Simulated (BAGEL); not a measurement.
# SiO (SMILES O=[Si]) at NEVPT2(10,8)/6-31G(d) (density fitting with cc-pvqz-jkfit, spherical functions)

Aim: the vertical singlet–triplet gap of SiO at NEVPT2(10,8)/6-31G* (density fitting with cc-pvqz-jkfit, spherical functions), from 2 runs. 

The results are computed with BAGEL 1.2.2.

5 further runs of the same task are left out: 5 set aside as unsound or not needed.

## 1. The system as given

SiO: 2 atoms, total charge 0, spin state singlet. As SMILES, `O=[Si]`. Geometry: relaxed at PBE0-D4/def2-TZVP.

Bond lengths: O1–Si2 1.509 Å.

## 2. A single-point energy at NEVPT2(10,8)/6-31G(d) (density fitting with cc-pvqz-jkfit, spherical functions)

Input file input.json:

```json
{ "bagel" : [

{
  "title" : "molecule",
  "basis" : "6-31gs.json",
  "df_basis" : "cc-pvqz-jkfit",
  "angstrom" : true,
  "geometry" : [
    { "atom" : "O", "xyz" : [   -0.640700,    0.231500,   -0.324000 ] },
    { "atom" : "Si", "xyz" : [    0.640700,   -0.231500,    0.324000 ] }
  ]
},
{ "title" : "hf" },
{ "title" : "casscf", "nstate" : 1, "nact" : 8, "nclosed" : 6, "maxiter" : 200, "natocc" : true },
{ "title" : "nevpt2", "nstate" : 1, "nact" : 8, "nclosed" : 6, "maxiter" : 200, "natocc" : true, "ncore" : 6 }

]}
```

The basis set 6-31G* is read from a file made from the Basis Set Exchange's data (not shown).

Run with:

```console
$ BAGEL_NUM_THREADS=1 BAGEL input.json > input.out
```

What it wrote:

```text
* using 1 threads per process

  ===============================================================
  ===============================================================

  *** Geometry ***

  { "atom" : "O", "xyz" : [     -1.210748,      0.437472,     -0.612271 ] },
  { "atom" : "Si", "xyz" : [      1.210748,     -0.437472,      0.612271 ] },

  Number of auxiliary basis functions:      254

  Since a DF basis is specified, we compute 2- and 3-index integrals:
    o Being stored without compression. Storage requirement is 0.002 GB

  Number of basis functions:       32
  Number of electrons      :       22

    * METHOD: MOLECULE                             0.04

  *** RHF ***

  === Nuclear Repulsion ===
    39.2833323512

      * DIIS with orbital gradients will be used.

[... 6 lines left out ...]
    * SCF iteration converged.
[... 1 line left out ...]
    * Permanent dipole moment:
[... 22 lines left out ...]
    * Second-order optimization converged. *
[... 3 lines left out ...]
  === FCI iteration ===

      0  0      -363.77200959     9.56e-03      0.00
      1  0      -363.88545029     3.59e-03      0.00
      2  0      -363.89705483     1.25e-03      0.00
[... 12 lines of this table left out ...]
     15  0 *    -363.89879632     3.56e-11      0.00

     * ci vector, state   0, <S^2> = 0.0000
       22222...     0.9696068857
       2222.2..    -0.0992485861
       222.2.2.    -0.0992485861
       222abab.     0.0680793049
       222baba.     0.0680793049
       22.22..2    -0.0579400845

    * METHOD: CASSCF                               1.25

    * freezing 6 orbitals

  === DF-NEVPT2 calculation ===

    * 3-index integral transformation done
    * assembly done

      NEVPT2 correlation energy:   -0.1180452119      0.01

          (+0)      0.0000000000
          (+0)'     0.0000000000
          (+1)      0.0000000000
          (+1)'     0.0000000000
          (+2)      0.0000000000
          (-1)      0.0000000000
          (-1)'    -0.0538533927
          (-2)     -0.0641918193

      NEVPT2 total energy:       -364.0168415304

    * METHOD: NEVPT2                               7.54

  ===============================================================
```

Wall time 9.3 s (1 thread of Arm Neoverse V1, shared host); peak memory 0.51 GiB.

## 3. The triplet at the same level

Input file input.json:

```json
{ "bagel": [

{
  "title": "molecule",
  "basis": "6-31gs.json",
  "df_basis": "cc-pvqz-jkfit",
  "angstrom": true,
  "geometry": [
    { "atom": "O", "xyz": [      -0.640700,       0.231500,      -0.324000 ] },
    { "atom": "Si", "xyz": [       0.640700,      -0.231500,       0.324000 ] }
  ]
},

{
  "title": "hf"
},

{
  "title": "casscf",
  "nstate": 1,
  "nact": 8,
  "nclosed": 6,
  "nspin": 2,
  "maxiter": 200,
  "natocc": true
},

{
  "title": "nevpt2",
  "nstate": 1,
  "nact": 8,
  "nclosed": 6,
  "nspin": 2,
  "maxiter": 200,
  "natocc": true,
  "ncore": 6
}

]}
```

The basis set 6-31G* is read from a file made from the Basis Set Exchange's data (not shown).

Run with:

```console
$ BAGEL_NUM_THREADS=1 BAGEL input.json > input.out
```

What it wrote:

```text
* using 1 threads per process

  ===============================================================
  ===============================================================

  *** Geometry ***

  { "atom" : "O", "xyz" : [     -1.210748,      0.437472,     -0.612271 ] },
  { "atom" : "Si", "xyz" : [      1.210748,     -0.437472,      0.612271 ] },

  Number of auxiliary basis functions:      254

  Since a DF basis is specified, we compute 2- and 3-index integrals:
    o Being stored without compression. Storage requirement is 0.002 GB

  Number of basis functions:       32
  Number of electrons      :       22

    * METHOD: MOLECULE                             0.04

  *** RHF ***

  === Nuclear Repulsion ===
    39.2833323512

      * DIIS with orbital gradients will be used.

[... 6 lines left out ...]
    * SCF iteration converged.
[... 1 line left out ...]
    * Permanent dipole moment:
[... 22 lines left out ...]
    * Second-order optimization converged. *
[... 7 lines left out ...]
      2  0      -363.71379685     1.47e-03      0.00
[... 16 lines of this table left out ...]
     19  0      -363.71594545     1.29e-10      0.00
    ** throwing out 1 trial vectors **
     20  0 *    -363.71594545     3.91e-11      0.00

     * ci vector, state   0, <S^2> = 2.0000
       2222aa..     0.9672278297
       222.aa2.    -0.1187679780
       22ab2aa.     0.0962331587
       22aa2ab.    -0.0635245757
       2a2ba2a.     0.0616272312
       2aa222..    -0.0574411713
       22a2ba.a    -0.0556013783

    * METHOD: CASSCF                               1.30

    * freezing 6 orbitals

  === DF-NEVPT2 calculation ===

    * 3-index integral transformation done
    * assembly done

      NEVPT2 correlation energy:   -0.1445761944      0.01

          (+0)      0.0000000000
          (+0)'     0.0000000000
          (+1)      0.0000000000
          (+1)'     0.0000000000
          (+2)      0.0000000000
          (-1)      0.0000000000
          (-1)'    -0.0689740331
          (-2)     -0.0756021613

      NEVPT2 total energy:       -363.8605216470

    * METHOD: NEVPT2                               7.47

  ===============================================================
```

Run time: 9 s. Hardware: 1 thread of Arm Neoverse V1, shared host; peak memory 0.49 GiB.

## 4. What came out

At NEVPT2(10,8)/6-31G* (density fitting with cc-pvqz-jkfit, spherical functions), 6 core orbitals frozen:

| quantity | value |
| --- | --- |
| singlet: total energy | -364.01684 Eh |
| triplet: total energy | -363.86052 Eh |
| vertical energy of the triplet above the singlet | 4.254 eV |

In words: At this shape the triplet lies 4.25 eV (98 kcal/mol) above the singlet.
